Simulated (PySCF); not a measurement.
PySCF input:

```python
from pyscf import gto, scf, mp, cc as ccmod

mol = gto.M(
    atom='''
    C    -0.00000000   -0.00000000   -1.11416072
    S     0.00000000    0.00000000    0.41781027
    ''',
    basis='cc-pvdz',
    charge=0,
    spin=0,
    verbose=4,
)

mf = scf.RHF(mol)
mf.conv_tol = 1e-10
mf.max_cycle = 100
mf.kernel()
mp2 = mp.MP2(mf, frozen=6).run()
cc = ccmod.CCSD(mf, frozen=6)
cc.max_cycle = 100
cc.kernel()
et = cc.ccsd_t()
print(f'E(CCSD(T)) = {cc.e_tot + et:.9f}')
```

What final total energy does it print?

-435.60408 Eh (CCSD(T)/cc-pVDZ).
